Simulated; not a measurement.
Input:

Input:
```yaml
crystal:
  periodic: [false, false, false]
  atoms:
    - {symbol: C, position_ang: [0.06772882, 1.33677652, -0.58076859]}
    - {symbol: S, position_ang: [-0.20351480, 0.11041718, 0.56938539]}
    - {symbol: C, position_ang: [0.24338008, -1.37270681, -0.36653509]}
    - {symbol: H, position_ang: [0.55259827, 1.12781644, -1.52160068]}
    - {symbol: H, position_ang: [-0.15162162, 2.35061391, -0.28599237]}
    - {symbol: H, position_ang: [0.11271911, -2.22427414, 0.29855508]}
    - {symbol: H, position_ang: [-0.40799579, -1.48486538, -1.23221886]}
    - {symbol: H, position_ang: [1.28388336, -1.32038413, -0.68508729]}
basis:
  gaussian:
    orbitals: def2-TZVPD
hamiltonian:
  xc: {name: wB97X-V}
magnetization: {spin_polarized: true, initial_magnetization: 1}
output: {forces: true}
```

**Question.** Predict the final energy.

**Answer.** -477.31116 Eh (wB97X-V/def2-TZVPD). The basis has 165 functions.
